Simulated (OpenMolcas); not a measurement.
# A workflow on [NO2]+ (SMILES O=[N+]=O)

Wanted: the energy (UHF/STO-3G), then a single-point energy (CASSCF(4,4)/STO-3G), then the energy (CASPT2(4,4)/STO-3G), then a single-point energy (SC-NEVPT2(4,4)/STO-3G), then a single-point energy (MRCI(4,4)/STO-3G) of [NO2]+. 

The calculation is run with OpenMolcas 26.06.

3 further runs of the same task are left out: 1 for a known fault of the program, 2 set aside as unsound or not needed.

## 1. Starting point

The species is [NO2]+ (3 atoms), meant as a singlet with charge +1. SMILES: `O=[N+]=O`. One bond was lengthened or shortened from a relaxed shape.

Bond lengths: O1–N2 1.636 Å, N2–O3 1.091 Å. Angles: O1–N2–O3 180.0°.

## 2. The energy at UHF/STO-3G (run 1)

step1.inp

```
>>> EXPORT MOLCAS_PRINT=2
&GATEWAY
BasLib
$CurrDir
Coord
3
bohr
O     -1.59639150     2.58279452    -0.58391025
N     -0.00001890    -0.00001890     0.00000000
O      1.06431265    -1.72188065     0.38928358
Basis
STO-3G
Group
NoSym
&SEWARD
&SCF
UHF
Charge
1
Scramble
0.25
PrOrbitals
1 1
```

The basis set STO-3G is read from a file made from the Basis Set Exchange's data (not shown).

The run is started by

```console
$ export MOLCAS_MEM=1860
$ pymolcas step1.inp > step1.log
```

The log of the run:

```text
--- Start Module: gateway ---
[...]
--- Stop Module: gateway /rc=_RC_ALL_IS_WELL_ ---
--- Start Module: seward ---
[...]
      Basis functions           15
--- Stop Module: seward /rc=_RC_ALL_IS_WELL_ ---
--- Start Module: scf ---
[...]
       Convergence after  46 Iterations
[...]
::    Total SCF energy                               -200.8960462386
[...]
      Total spin, S                                     0.5320611675
[...]
      Total electronic charge=   22.000000
      Total            charge=    1.000000
[...]
      Dipole Moment (debye):
      Origin of the operator (angstrom)=   -0.0979    0.1584   -0.0358
                   X=  8.1554E-01               Y= -1.3191E+00               Z=  2.9808E-01           Total=  1.5792E+00
      Center of Charge (angstrom)
[...]
--- Stop Module: scf /rc=_RC_ALL_IS_WELL_ ---
[...]
```

It took 2.1 s on 1 thread of Arm Neoverse V2, shared host; peak memory 0.37 GiB.

## 3. The energy at CASSCF(4,4)/STO-3G (run 2)

step2.input

```
>>> EXPORT MOLCAS_PRINT=2

&gateway
  baslib
  $CurrDir
  coord
  3
  bohr
  O     -1.59639150     2.58279452    -0.58391025
  N     -0.00001890    -0.00001890     0.00000000
  O      1.06431265    -1.72188065     0.38928358
  basis
  STO-3G
  group
  NoSym

&seward

&rasscf
  fileorb
  $CurrDir/step1.UnaOrb
  spin
  1
  nactel
  4 0 0
  inactive
  9
  ras2
  4
  orblisting
  Nothing
```

The basis set STO-3G is read from a file made from the Basis Set Exchange's data (not shown).

The run is started by

```console
$ export MOLCAS_MEM=1860
$ pymolcas step2.input > step2.log
```

The log of the run:

```text
--- Start Module: gateway ---
[...]
--- Stop Module: gateway /rc=_RC_ALL_IS_WELL_ ---
--- Start Module: seward ---
[...]
      Basis functions           15
--- Stop Module: seward /rc=_RC_ALL_IS_WELL_ ---
--- Start Module: rasscf ---
[...]
      Number of active orbitals                  4
[...]
      Spin quantum number                      0.0
[...]
      Active orbitals                            4
[...]
      Number of CSFs                            20
[...]
      Number of root(s) required                 1
[...]
      Convergence after 15 iterations
[...]
      printout of CI-coefficients larger than  0.05 for root  1
      energy=    -200.970270
      conf/sym  1111     Coeff  Weight
             1  2200   0.88272 0.77919
             6  2020  -0.06181 0.00382
             8  2002  -0.40226 0.16182
            10  udud   0.16926 0.02865
            12  0220  -0.09749 0.00950
            15  uudd  -0.05303 0.00281
[...]
      Natural orbitals and occupation numbers for root  1
      sym 1:   1.925037   1.613070   0.081129   0.380764
      ************************************************************************************************************************
      *                                                    Final results                                                     *
[...]
::    RASSCF root number  1 Total energy:   -200.97027030
[...]
      Total electronic charge=   22.000000
      Total            charge=    1.000000
[...]
      Dipole Moment (debye):
      Origin of the operator (angstrom)=   -0.0979    0.1584   -0.0358
                   X= -3.8680E-01               Y=  6.2580E-01               Z= -1.4149E-01           Total=  7.4917E-01
      Center of Charge (angstrom)
[...]
--- Stop Module: rasscf /rc=_RC_ALL_IS_WELL_ ---
[...]
```

Run time: 1.5 s. Hardware: 1 thread of Arm Neoverse V2, shared host; peak memory 0.37 GiB.

## 4. The energy at CASPT2(4,4)/STO-3G (run 3)

step3.inp

```
&GATEWAY
  BasLib
  $CurrDir
  Coord
  3
  bohr
  O     -1.59639150     2.58279452    -0.58391025
  N     -0.00001890    -0.00001890     0.00000000
  O      1.06431265    -1.72188065     0.38928358
  Basis
  STO-3G
  Group
  NoSym

&SEWARD

&RASSCF
  FileOrb
  $CurrDir/step2.RasOrb
  Spin
  1
  Nactel
  4 0 0
  Inactive
  9
  Ras2
  4
  OrbListing
  Nothing

&CASPT2
  Imaginary
  0.1
  Frozen
  3
```

The basis set STO-3G is read from a file made from the Basis Set Exchange's data (not shown).

The run is started by

```console
$ export MOLCAS_MEM=1860
$ pymolcas step3.inp > step3.log
```

The log of the run:

```text
--- Start Module: gateway ---
[...]
--- Stop Module: gateway /rc=_RC_ALL_IS_WELL_ ---
[...]
      Basis functions           15
[...]
--- Start Module: rasscf ---
[...]
      Number of active orbitals                  4
[...]
      Spin quantum number                      0.0
[...]
      Active orbitals                            4
[...]
      Number of CSFs                            20
[...]
      Number of root(s) required                 1
[...]
      Convergence after  4 iterations
[...]
      printout of CI-coefficients larger than  0.05 for root  1
      energy=    -200.970270
      conf/sym  1111     Coeff  Weight
             1  2200   0.88272 0.77919
             6  2020  -0.06181 0.00382
             8  2002  -0.40226 0.16182
            10  udud   0.16926 0.02865
            12  0220  -0.09749 0.00950
            15  uudd  -0.05303 0.00281
[...]
      Natural orbitals and occupation numbers for root  1
      sym 1:   1.925037   1.613070   0.081129   0.380764
      ************************************************************************************************************************
      *                                                    Final results                                                     *
[...]
::    RASSCF root number  1 Total energy:   -200.97027030
[...]
      Total electronic charge=   22.000000
      Total            charge=    1.000000
[...]
      Dipole Moment (debye):
      Origin of the operator (angstrom)=   -0.0979    0.1584   -0.0358
                   X= -3.8680E-01               Y=  6.2579E-01               Z= -1.4149E-01           Total=  7.4917E-01
      Center of Charge (angstrom)
[...]
--- Start Module: caspt2 ---
[...]
      E2 (Variational):          -0.1432033325
      Total energy:            -201.1134736375
[...]
      Reference weight:           0.93160
[...]
::    CASPT2 Root  1     Total energy:   -201.11347364
[...]
```

It took 1.4 s on 1 thread of Arm Neoverse V2, shared host; peak memory 0.37 GiB.

## 5. A single-point energy at SC-NEVPT2(4,4)/STO-3G (run 4)

step4.input

```
&GATEWAY
BasLib
$CurrDir
Coord
3
bohr
O     -1.59639150     2.58279452    -0.58391025
N     -0.00001890    -0.00001890     0.00000000
O      1.06431265    -1.72188065     0.38928358
Basis
STO-3G
Group
NoSym
&SEWARD
&RASSCF
FileOrb
$CurrDir/step2.RasOrb
Spin
1
Nactel
4 0 0
Inactive
9
Ras2
4
OrbListing
Nothing
&CASPT2
SC-NEVPT2
Frozen
3
```

The basis set STO-3G is read from a file made from the Basis Set Exchange's data (not shown).

The run is started by

```console
$ export MOLCAS_MEM=1860
$ pymolcas step4.input > step4.log
```

The log of the run:

```text
--- Start Module: gateway ---
[...]
--- Stop Module: gateway /rc=_RC_ALL_IS_WELL_ ---
[...]
      Basis functions           15
[...]
      Number of active orbitals                  4
[...]
      Spin quantum number                      0.0
[...]
      Active orbitals                            4
[...]
      Number of CSFs                            20
[...]
      Number of root(s) required                 1
[...]
      Convergence after  4 iterations
[...]
      printout of CI-coefficients larger than  0.05 for root  1
      energy=    -200.970270
      conf/sym  1111     Coeff  Weight
             1  2200   0.88272 0.77919
             6  2020  -0.06181 0.00382
             8  2002  -0.40226 0.16182
            10  udud   0.16926 0.02865
            12  0220  -0.09749 0.00950
            15  uudd  -0.05303 0.00281
[...]
      Natural orbitals and occupation numbers for root  1
      sym 1:   1.925037   1.613070   0.081129   0.380764
      ************************************************************************************************************************
      *                                                    Final results                                                     *
[...]
::    RASSCF root number  1 Total energy:   -200.97027030
[...]
      Total electronic charge=   22.000000
      Total            charge=    1.000000
[...]
      Dipole Moment (debye):
      Origin of the operator (angstrom)=   -0.0979    0.1584   -0.0358
                   X= -3.8680E-01               Y=  6.2579E-01               Z= -1.4149E-01           Total=  7.4917E-01
      Center of Charge (angstrom)
[...]
      E2 (Variational):          -0.1352062687
[...]
      E2 (Variational):          -0.1346366169
      Total energy:            -201.1049069219
[...]
      Reference weight:           0.93966
[...]
::    SC-NEVPT2 Root  1     Total energy:   -201.10490692
[...]
```

It took 1.4 s on 1 thread of Arm Neoverse V2, shared host; peak memory 0.37 GiB.

## 6. The energy at MRCI(4,4)/STO-3G (run 5)

step5.input

```
* NO2 MRCI
&GATEWAY
BasLib=$CurrDir
Coord
3
bohr
O     -1.59639150     2.58279452    -0.58391025
N     -0.00001890    -0.00001890     0.00000000
O      1.06431265    -1.72188065     0.38928358
Basis=STO-3G
Group=NoSym
&SEWARD
&RASSCF
FileOrb=$CurrDir/step2.RasOrb
Spin=1
Nactel=4 0 0
Inactive=9
Ras2=4
OrbListing=Nothing
&MOTRA
LumOrb
Frozen=3
&GUGA
Electrons=16
Spin=1
Inactive=6
Active=4
CIAll=1
&MRCI
SDCI
```

The basis set STO-3G is read from a file made from the Basis Set Exchange's data (not shown).

The run is started by

```console
$ export MOLCAS_MEM=1860
$ pymolcas step5.input > step5.log
```

The log of the run:

```text
--- Start Module: gateway ---
[...]
      Basis functions           15
[...]
      Number of active orbitals                  4
[...]
      Spin quantum number                      0.0
[...]
      Active orbitals                            4
[...]
      Number of CSFs                            20
[...]
      Number of root(s) required                 1
[...]
      Convergence after  4 iterations
[...]
      printout of CI-coefficients larger than  0.05 for root  1
      energy=    -200.970270
      conf/sym  1111     Coeff  Weight
             1  2200   0.88272 0.77919
             6  2020  -0.06181 0.00382
             8  2002  -0.40226 0.16182
            10  udud   0.16926 0.02865
            12  0220  -0.09749 0.00950
            15  uudd  -0.05303 0.00281
[...]
      Natural orbitals and occupation numbers for root  1
      sym 1:   1.925037   1.613070   0.081129   0.380764
      ************************************************************************************************************************
      *                                                    Final results                                                     *
[...]
::    RASSCF root number  1 Total energy:   -200.97027030
[...]
      Dipole Moment (debye):
      Origin of the operator (angstrom)=   -0.0979    0.1584   -0.0358
                   X= -3.8680E-01               Y=  6.2579E-01               Z= -1.4149E-01           Total=  7.4917E-01
      Center of Charge (angstrom)
[...]
--- Start Module: guga ---
[...]
       (But an ACPF correction will be computed)
       USE THE DEFAULT ACPF G-VALUE GFAC=  0.12500000000000000
[...]
                      CI ENERGY:  -201.12217179
[...]
                ACPF CORRECTION:    -0.01858044
[...]
     ACPF CORRECTION:     -0.01858044
[...]
  CI State   1     Total energy:   -201.12217179     QDav:     -0.02161245     QACPF:     -0.01858044
[...]
```

It took 2.4 s on 1 thread of Arm Neoverse V2, shared host; peak memory 0.37 GiB.

## 7. What came out

| quantity | value |
| --- | --- |
| run 1, UHF/STO-3G: total energy | -200.89605 Eh |
| run 1, UHF/STO-3G: HOMO energy | -19.66 eV |
| run 1, UHF/STO-3G: LUMO energy | -7.14 eV |
| run 1, UHF/STO-3G: HOMO–LUMO gap | 12.51 eV |
| run 1, UHF/STO-3G: ⟨S²⟩ | 0.815 |
| run 2, CASSCF(4,4)/STO-3G: total energy | -200.97027 Eh |
| run 3, CASPT2(4,4)/STO-3G: total energy | -201.11347 Eh |
| run 4, SC-NEVPT2(4,4)/STO-3G: total energy | -201.10491 Eh |
| run 5, MRCI(4,4)/STO-3G: total energy | -201.12217 Eh |

**Reading.** ⟨S²⟩ (run 1, UHF/STO-3G) is 0.82 where a pure singlet has 0.00: the reference is spin-contaminated. Mulliken charges (run 1, UHF/STO-3G) run from +0.17 on O1 to +0.54 on N2; they depend strongly on the basis.
